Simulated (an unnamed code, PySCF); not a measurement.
Molecule: CH5BS2, net charge 0, singlet state. SMILES: SB(S)C
Structure (B3LYP-D3(BJ)/def2-TZVP (unnamed code) minimum search):
```
B
C 1 1.5684
H 2 1.0908 1 113.40
H 2 1.0938 3 107.89 1 122.62
H 2 1.0938 3 107.89 4 114.76
S 1 1.8045 2 118.28 3 0.00
H 6 1.3450 1 99.51 2 180.00
S 1 1.8079 2 122.78 3 -180.00
H 8 1.3444 1 97.66 2 0.00
```
Charge 0, spin multiplicity 1.


Property: enthalpy of formation at 298 K (from the atomisation energy, B3LYP-D3(BJ)/def2-TZVP harmonic zero-point and thermal terms from PySCF, and the atoms' enthalpies of formation in the G2/97 table, which holds older values for B and Si; no spin-orbit terms, and no core term in the frozen-core levels), in eV. Valence correlation only, unless marked. UHF or UKS for open shells. Spin-orbit coupling is left out. Non-relativistic. The coupled-cluster limit lacks core correlation, which all-electron functionals hold. CBS marks a two-point X^-3 extrapolation of the correlation energy; Hartree-Fock from the larger set.

| level | program | enthalpy of formation at 298 K (eV) |
|---|---|---|
| PBE-D4/def2-TZVPD | unnamed code + dftd4 | -2.32 |
| B97M-V/def2-TZVPD | unnamed code | -2.09 |
| PBE0-D4/def2-TZVP | unnamed code + dftd4 | -1.90 |
| MP2/aug-cc-pV(Q+d)Z | unnamed code | -1.78 |

Problem. What does CCSD(T)/CBS(aug-cc-pV(T+d)Z,aug-cc-pV(Q+d)Z) (unnamed code) give?

Solution. -1.59 eV
